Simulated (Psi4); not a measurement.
# C2H5 (SMILES [CH2]C) at UCCSD(T)/def2-SVP (sweep point 6)

What is the vertical electron affinity of C2H5 at UCCSD(T)/def2-SVP (sweep point 6)? 

Program for the calculation: Psi4 1.11.

4 further runs of the same task are left out: 4 set aside as unsound or not needed.

### 1 The molecule

C2H5: 7 atoms, total charge 0, spin state doublet. As SMILES, `[CH2]C`. The shape is that of a GFN2-xTB optimisation.

Bond lengths: C1–C2 1.471 Å, C1–H3 1.072 Å, C1–H4 1.072 Å, C2–H5 1.090 Å, C2–H6 1.099 Å, C2–H7 1.090 Å. Angles: C1–C2–H5 111.2°, C1–C2–H6 111.3°, C1–C2–H7 111.2°, C2–C1–H3 120.6°, C2–C1–H4 120.5°, H5–C2–H6 106.7°, H5–C2–H7 109.4°, H6–C2–H7 106.7°, H3–C1–H4 118.5°.

### 2 The energy at UCCSD(T)/def2-SVP (sweep point 6)

Input file run.py:

```python
import psi4

psi4.set_memory(1600000000)
psi4.set_num_threads(1)
psi4.set_output_file('output.dat', False)

m = psi4.geometry("""
0 2
C     -0.125610    -0.841030     0.088540
C      0.094360     0.600370    -0.103760
H     -1.119430    -1.242830     0.109160
H      0.692990    -1.489470     0.330600
H      1.075180     0.795660    -0.537040
H      0.058050     1.141370     0.852740
H     -0.675560     1.035940    -0.740230
symmetry c1
""")

options = {'reference': 'uhf', 'puream': True, 'scf_type': 'pk', 'num_frozen_docc': 2, 'd_convergence': 1e-08, 'e_convergence': 1e-08, 'maxiter': 150}
psi4.set_options(options)

result, w = psi4.energy('ccsd(t)/def2-SVP', return_wfn=True)
print('E =', round(result, 9))
```

Command:

```console
$ python run.py
```

output.dat, cut to the lines that bear on the results:

```text
[...]
  Running in c1 symmetry.
[...]
  Nuclear repulsion =   37.277396640295215
[...]
  Multiplicity = 2
[...]
  Nalpha       = 9
  Nbeta        = 8
[...]
    Number of basis functions: 53
[...]
   @UHF iter   1:   -78.46791427095714   -5.68992e-01   5.80436e-03 ADIIS/DIIS
[...]
   @UHF iter  14:   -78.54255381058843   -1.13687e-12   4.21817e-09 DIIS
[...]
   @S^2 Observed:                7.621518019E-01
[...]
    Orbital Energies [Eh]
    ---------------------
    Alpha Occupied:
       1A    -11.227682     2A    -11.220692     3A     -1.024844
       4A     -0.830062     5A     -0.624190     6A     -0.578491
       7A     -0.546291     8A     -0.505871     9A     -0.348728
    Alpha Virtual:
      10A      0.190536    11A      0.227121    12A      0.241430
      13A      0.269658    14A      0.300453    15A      0.421775
      16A      0.599656    17A      0.599942    18A      0.645147
      19A      0.668112    20A      0.703595    21A      0.839028
      22A      0.863589    23A      0.879098    24A      0.923752
      25A      0.926211    26A      0.956779    27A      0.959402
[...]
  @UHF Final Energy:   -78.54255381058843
   => Energetics <=
    Nuclear Repulsion Energy =             37.2773966402952155
    One-Electron Energy =                -178.3490759003091171
    Two-Electron Energy =                  62.5291254494254645
    Total Energy =                        -78.5425538105884300
  UHF NO Occupations:
  HONO-2 :    7  A 1.9990886
  HONO-1 :    8  A 1.9964426
[...]
 Multipole Moments:
 ------------------------------------------------------------------------------------
     Multipole            Electronic (a.u.)      Nuclear  (a.u.)        Total (a.u.)
 ------------------------------------------------------------------------------------
 L = 1.  Multiply by 2.5417464519 to convert [e a0] to [Debye]
 Dipole X            :         -0.0800169            0.0847273            0.0047104
 Dipole Y            :         -0.5901465            0.6526224            0.0624759
 Dipole Z            :         -0.0091696            0.0412809            0.0321113
 Magnitude           :                                                    0.0704028
[...]
      * MP2 total energy                      =  -78.809652801203995
[...]
      * CCSD total energy                     =  -78.845231970735298
[...]
      * CCSD(T) total energy                     =  -78.852406125827713
```

Standard output:

```text
E = -78.852406126
```

Wall time 7.8 s (1 thread of Intel Xeon Gold 6455B (Sapphire Rapids), shared host); peak memory 0.27 GiB.

### 3 The singlet anion, same level

Input file run.py:

```python
import psi4

psi4.set_memory('1600 MB')
psi4.set_num_threads(1)
psi4.set_output_file('run.log', False)

molecule = psi4.geometry("""
-1 1
C     -0.125610    -0.841030     0.088540
C      0.094360     0.600370    -0.103760
H     -1.119430    -1.242830     0.109160
H      0.692990    -1.489470     0.330600
H      1.075180     0.795660    -0.537040
H      0.058050     1.141370     0.852740
H     -0.675560     1.035940    -0.740230
symmetry c1
""")

psi4.set_options({
    'basis': 'def2-SVP',
    'puream': True,
    'scf_type': 'pk',
    'num_frozen_docc': 2,
    'd_convergence': 1e-08,
    'e_convergence': 1e-08,
})

e, wfn = psi4.energy('ccsd(t)', return_wfn=True)
print(f'ccsd(t) energy: {e:.10f} Eh')
for k, v in sorted(psi4.core.scalar_variables().items()):
    print(f'{k:45s} {v:18.10f}')
```

Command:

```console
$ python run.py
```

run.log, cut to the lines that bear on the results:

```text
[...]
  Running in c1 symmetry.
[...]
  Nuclear repulsion =   37.277396640295215
[...]
  Multiplicity = 1
[...]
  Nalpha       = 9
  Nbeta        = 9
[...]
    Number of basis functions: 53
[...]
   @RHF iter   1:   -78.25577222772340   -3.56849e-01   1.03392e-02 ADIIS/DIIS
[...]
   @RHF iter  12:   -78.43894714565070   -1.94689e-12   4.01686e-09 DIIS
[...]
    Orbital Energies [Eh]
    ---------------------
    Doubly Occupied:
       1A    -10.986248     2A    -10.863531     3A     -0.729658
       4A     -0.516293     5A     -0.346839     6A     -0.315357
       7A     -0.247792     8A     -0.219305     9A      0.044204
[...]
  @RHF Final Energy:   -78.43894714565070
   => Energetics <=
    Nuclear Repulsion Energy =             37.2773966402952155
    One-Electron Energy =                -183.0710467425490720
    Two-Electron Energy =                  67.3547029566031483
    Total Energy =                        -78.4389471456507010
[...]
 Multipole Moments:
 ------------------------------------------------------------------------------------
     Multipole            Electronic (a.u.)      Nuclear  (a.u.)        Total (a.u.)
 ------------------------------------------------------------------------------------
 L = 1.  Multiply by 2.5417464519 to convert [e a0] to [Debye]
 Dipole X            :          0.0560533            0.0847273            0.1407807
 Dipole Y            :          0.2953655            0.6526224            0.9479878
 Dipole Z            :         -0.1436885            0.0412809           -0.1024077
 Magnitude           :                                                    0.9638400
[...]
      * MP2 total energy                      =  -78.742833116245194
[...]
      * CCSD total energy                     =  -78.774730268496398
[...]
      * CCSD(T) total energy                  =  -78.783450197429403
```

Standard output:

```text
ccsd(t) energy: -78.7834501974 Eh
(T) CORRECTION ENERGY                              -0.0087199289
CC D1 DIAGNOSTIC                                    0.0188037425
CC D2 DIAGNOSTIC                                    0.1393380120
CC NEW D1 DIAGNOSTIC                                0.0188037425
CC T1 DIAGNOSTIC                                    0.0077494014
CCSD CORRELATION ENERGY                            -0.3357831228
CCSD DOUBLES ENERGY                                -0.3357831228
CCSD ITERATIONS                                    15.0000000000
CCSD OPPOSITE-SPIN CORRELATION ENERGY              -0.2736720063
CCSD SAME-SPIN CORRELATION ENERGY                  -0.0621111165
CCSD SINGLES ENERGY                                 0.0000000000
CCSD TOTAL ENERGY                                 -78.7747302685
CCSD(T) CORRELATION ENERGY                         -0.3445030518
CCSD(T) TOTAL ENERGY                              -78.7834501974
CURRENT CORRELATION ENERGY                         -0.3445030518
CURRENT ENERGY                                    -78.7834501974
CURRENT REFERENCE ENERGY                          -78.4389471457
DD SOLVATION ENERGY                                 0.0000000000
HF KINETIC ENERGY                                  78.2342394362
HF POTENTIAL ENERGY                              -156.6731865819
HF TOTAL ENERGY                                   -78.4389471457
HF VIRIAL RATIO                                     2.0026166000
MP2 CORRELATION ENERGY                             -0.3038859706
MP2 DOUBLES ENERGY                                 -0.3038859706
MP2 OPPOSITE-SPIN CORRELATION ENERGY               -0.2377200455
MP2 SAME-SPIN CORRELATION ENERGY                   -0.0661659251
MP2 SINGLES ENERGY                                 -0.0000000000
MP2 TOTAL ENERGY                                  -78.7428331162
NUCLEAR REPULSION ENERGY                           37.2773966403
ONE-ELECTRON ENERGY                              -183.0710467425
PCM POLARIZATION ENERGY                             0.0000000000
PE ENERGY                                           0.0000000000
SCF ITERATION ENERGY                              -78.4389471457
SCF ITERATIONS                                     12.0000000000
SCF TOTAL ENERGY                                  -78.4389471457
TWO-ELECTRON ENERGY                                67.3547029566
```

Wall time 5.4 s (1 thread of Intel Xeon Gold 6455B (Sapphire Rapids), shared host); peak memory 0.24 GiB.

### 4 Results

Level: UCCSD(T)/def2-SVP (sweep point 6), 2 core orbitals frozen.

```
                                                                quantity         value
                                              doublet C2H5: total energy  -78.85241 Eh
doublet C2H5: HOMO energy (Hartree–Fock orbitals) (highest over α and β)      -9.49 eV
 doublet C2H5: LUMO energy (Hartree–Fock orbitals) (lowest over α and β)       4.16 eV
               doublet C2H5: correlation energy (2 core orbitals frozen)    -309.9 mEh
                                            doublet C2H5: (T) correction     -7.17 mEh
                         doublet C2H5: ⟨S²⟩ of the reference determinant         0.762
                                             doublet C2H5: T1 diagnostic         0.012
                                             singlet anion: total energy  -78.78345 Eh
                      singlet anion: HOMO energy (Hartree–Fock orbitals)       1.20 eV
                      singlet anion: LUMO energy (Hartree–Fock orbitals)      10.53 eV
    singlet anion: HOMO–LUMO gap (to an unbound level, set by the basis)       9.33 eV
              singlet anion: correlation energy (2 core orbitals frozen)    -344.5 mEh
                                           singlet anion: (T) correction     -8.72 mEh
                                            singlet anion: T1 diagnostic         0.008
                       vertical electron affinity (to the singlet anion)     -1.876 eV
```

In words: The anion lies 1.88 eV (43 kcal/mol) above the neutral: the electron isn't bound at this level, and such a value depends on the basis. Without diffuse functions anions come out too high. The triples (doublet C2H5) make up 2.3 % of the correlation energy. The triples (singlet anion) make up 2.5 % of the correlation energy. The HOMO (singlet anion) lies at positive energy, 1.20 eV: the electron is unbound at this level or held by a compact basis; values depend on the basis.
